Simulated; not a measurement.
The input, for the program:

```yaml
crystal:
  periodic: [false, false, false]
  atoms:
    - {symbol: N, position_ang: [0.020478, 0.010809, 0.002493]}
    - {symbol: H, position_ang: [0.445947, 0.611485, 0.604301]}
    - {symbol: H, position_ang: [-0.660697, -0.601487, 0.597591]}
    - {symbol: H, position_ang: [-0.573650, 0.521088, -0.570146]}
    - {symbol: H, position_ang: [0.503835, -0.681297, -0.666393]}
basis:
  gaussian: {orbitals: 6-31G}
total_charge: 1
correlation: {method: fic_mrcisd_q, electrons: outside_noble_gas, active_space: {window: {electrons: 8, orbitals: 8}, shells: [{species: H, l: s, shell: 1}, {species: "N", l: s, shell: 2}, {species: "N", l: p, shell: 2}]}}
```

```sh
$ dft run in.yaml --threads 1 --pin off --events-out ev --progress --plain --max-ram 2176MiB
```

Output:

```
394 factors; integrals over basis functions are off by at most 7.7e-8 eV
mean field evaluation 1: about -1533.6892 eV, gradient 4.3e1 eV
mean field evaluation 2: about -1533.6863 eV, gradient 4.3e1 eV
mean field evaluation 4: about -1537.2882 eV, gradient 1.2e0 eV
mean field evaluation 8: about -1537.2926 eV, gradient 3.0e-6 eV
mean field -1537.29260112 eV, -56.4944610767 hartree, gradient 2.7e-6 eV, S^2 0.000000; 0 other end points of the search recorded, 0 dependent functions left out
reference -1537.29260112 eV, -56.4944610767 hartree; 5, 5 occupied and 12, 12 virtual orbitals, 394 factors
state -1540.20056691 eV, -56.6013268486 hartree
contracted CI cycle   1: correlation 0.00000000 eV, 0.0000000000 hartree, residual 7.43e0 eV
contracted CI cycle   2: correlation -0.71950496 eV, -0.0264413195 hartree, residual 1.48e0 eV
contracted CI cycle   3: correlation -0.74746873 eV, -0.0274689690 hartree, residual 2.27e-1 eV
contracted CI cycle   4: correlation -0.74806320 eV, -0.0274908156 hartree, residual 4.40e-2 eV
contracted CI cycle   5: correlation -0.74808638 eV, -0.0274916673 hartree, residual 7.84e-3 eV
contracted CI cycle   6: correlation -0.74808705 eV, -0.0274916921 hartree, residual 1.53e-3 eV
contracted CI cycle   7: correlation -0.74808708 eV, -0.0274916931 hartree, residual 2.72e-4 eV
state -1540.20056691 eV, -56.6013268486 hartree; corrected -1540.95672845 eV, -56.6291152724 hartree
Total energy: -1540.95672845 eV, -56.6291152724 hartree
Checks for a lower state left out: starts, orbital_swaps
```

For the same geometry and basis full CI lies 0.3 meV lower.

Ran on 1 thread of Intel Xeon 6975P-C, shared host: 1.6 s wall, 0.27 GiB peak host memory.
